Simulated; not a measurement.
Spectroscopic constants of ClF, closed-shell singlet (the spin of the measured ground state).

```tsv
level	bond energy D_e (kcal/mol)
SVWN5/def2-TZVPP	94.35
PBE/def2-TZVPP	71.79
r2SCAN/def2-TZVPP	61.67
B97M-V/def2-TZVPP	61.82
B3LYP/def2-TZVPP	60.05
PBE0/def2-TZVPP	60.43
BHLYP/def2-TZVPP	46.67
CAM-B3LYP/def2-TZVPP	60.59
wB97X-V/def2-TZVPP	61.91
wB97M-V/def2-TZVPP	63.13
B2PLYP/def2-TZVPP	59.04
CCSD/def2-TZVPP	51.85
CCSD/def2-QZVPP	54.93
CCSD(T)/def2-TZVPP	56.48
CCSD(T)/def2-QZVPP	59.95
CCSD(T)/CBS(def2-TZVPP, def2-QZVPP)	61.89
```

The rows run from 46.67 (BHLYP/def2-TZVPP) to 94.35 kcal/mol (SVWN5/def2-TZVPP). From def2-TZVPP to def2-QZVPP CCSD(T) changes by 3.48. The 11 functionals in def2-TZVPP without D3 or D4 span 47.68, from BHLYP to SVWN5.

D_e counts from the fitted minimum to each atom's lowest state at the same level, without counterpoise. The singlet is restricted.

Correlated levels freeze the cores. CBS: X⁻³ extrapolation of the correlation energy, Hartree–Fock from the larger set.

The values were computed with an electronic-structure code.
